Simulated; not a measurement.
We consider SnS (Pnma, No. 62), described by r²SCAN (PAW).

Settings: plane-wave cutoff 560 eV, 4×8×8 k mesh (along the axes of the cell as run), Fermi–Dirac smearing 0.01 eV, scalar-relativistic PAW data made under PBE.

Computed at the level's own relaxed cell.

Task: Give the computed band gap and bulk modulus.

Result: 
- band gap: 1.26 eV (on the SCF k mesh)
- bulk modulus: 22.8 GPa

Note: for a layered or molecular solid the relaxed cell lies over 5 % above the published volume, where the minimum can be shallow; the cell comes from a level without a dispersion term, which matters for the spacing of layers, chains or molecules; the relaxation could not lower the start's symmetry, so the cell can be a saddle point above a distorted one; the bulk modulus is −V dP/dV from two relaxed cells at ±2 % in volume; the volume lies 5 % above that of the published cell.

Spin–orbit coupling is not included.
